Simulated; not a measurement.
A nudged elastic band was laid between two geometries of AlClH3N (6 atoms, charge 0, multiplicity 1).

The calculation used RKS B3LYP-D4/def2-SVP.

```json
{
  "movable images": "5",
  "climbing image": "yes",
  "spring": "5.0 eV/Å²",
  "optimiser": "quadratic models (default)",
  "start path": "through a guess of the saddle point",
  "force threshold": "0.05 eV/Å",
  "iteration limit": "60",
  "end points": "relaxed"
}
```

First end point:

```xyz
6
Properties=species:S:1:pos:R:3
Al 0.311 0.057 -0.023
Cl 0.523 -0.502 2.005
H 1.555 0.511 -0.866
N -1.309 -0.007 -0.720
H -2.148 -0.293 -0.223
H -1.540 0.235 -1.679
```

Last end point:

```xyz
6
Properties=species:S:1:pos:R:3
Al 0.080 0.462 -1.519
Cl 1.041 -0.298 1.600
H 2.153 0.048 1.041
N -1.590 0.024 -0.986
H -1.874 -0.297 -0.061
H -2.418 0.061 -1.582
```

**Question.** What changes between the two ends?

**Answer.** Bonds broken: Al1–Cl2, Al1–H3. Bonds formed: Cl2–H3. AlClH3N becomes AlH2N + ClH.

**Question.** Give the energies along the band, and the barrier.

**Answer.** The run converged. The highest image is number 3 of 0 to 6, 293.9 kJ/mol above the first end and 48.7 kJ/mol above the last; the last end lies 245.2 kJ/mol above the first. Neighbouring images differ by up to 1.4 eV, so the band resolves the path poorly. A vibrational analysis at the climbing image gives one clearly imaginary mode, 905i cm⁻¹: a first-order saddle point. The orbitals stay closed-shell, which can raise the energy where a bond breaks towards radicals; this wasn't checked here.

```
image  path coordinate (Å)  energy (kJ/mol)  Al1–Cl2 (Å)  Al1–H3 (Å)  Cl2–H3 (Å)
    0                 0.00              0.0         2.11        1.57        3.21
    1                 0.61             29.3         2.12        1.56        2.85
    2                 1.22            164.3         2.23        1.55        2.22
    3                 1.83            293.9         2.59        1.71        1.65
    4                 2.32            255.4         3.01        2.18        1.34
    5                 2.83            246.4         3.39        2.75        1.30
    6                 3.33            245.2         3.35        3.32        1.29
```

**Question.** What is the geometry of the highest image?

**Answer.** 
```xyz
6
Properties=species:S:1:pos:R:3
Al 0.323 0.315 -0.785
Cl 0.872 -0.442 1.626
H 1.641 0.157 0.290
N -1.432 0.051 -0.869
H -1.985 -0.314 -0.096
H -2.027 0.234 -1.672
```

Time of the run: 3.2 min on 1 thread of Arm Neoverse V2 (shared host), peak memory 0.12 GiB.
